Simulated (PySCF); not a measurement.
Species: C5H7Cl.
InChI=1S/C5H7Cl/c1-5(6)3-2-4-5/h2-3H,4H2,1H3/t5-/m0/s1

Level: B3LYP/def2-SVPD in PySCF, non-relativistic, on one gas-phase PBE0-D3(BJ)/def2-SVP geometry that isn't relaxed in the solvent. The solvent is an IEF-PCM continuum (van der Waals radii × 1.2). The model holds no explicit solvent molecules, cavitation or dispersion.

| medium | total energy (Eh) | HOMO (eV) | LUMO (eV) | dipole (D) |
| --- | --- | --- | --- | --- |
| gas phase | -654.640009 | -7.387 | -0.600 | 2.323 |
| chloroform (ε = 4.711) | -654.643656 | -7.306 | -0.505 | 2.920 |

Question: What is E(solvent) − E(gas) in chloroform, in kcal/mol?

Answer: -654.643656 − (-654.640009) = -0.003647 Eh = -2.29 kcal/mol.

Question: Scale it by Onsager's factor (ε − 1)/(2ε + 1) to acetonitrile (ε = 35.69), and compare with the calculation.

Answer: The factor goes from 0.356 to 0.479, a ratio of 1.346, which gives -3.08 kcal/mol. The calculation gives -3.15 kcal/mol (total energy -654.645034 Eh), so the scaled value is 2.3 % too small in size.

Question: Scale the changes of the other columns the same way. What are the values in acetonitrile?

Answer: 
```tsv
quantity	scaled	computed	difference
HOMO (eV)	-7.278	-7.293	+0.015
LUMO (eV)	-0.472	-0.493	+0.021
dipole (D)	3.126	3.170	-0.044
```

Question: How does each lowering split into the polarisation term (half the interaction with the induced surface charges) and the distortion of the solute's density?

Answer: chloroform: -2.59 + 0.30 kcal/mol, the distortion taking back 12 % of the polarisation term; acetonitrile: -3.74 + 0.59 kcal/mol, the distortion taking back 16 % of the polarisation term.

Time and hardware: 3 timed runs behind this (TDDFT B3LYP/def2-SVPD; inputs of 13 atoms) took 43 to 51 s of wall time each, on one thread (processor not recorded).
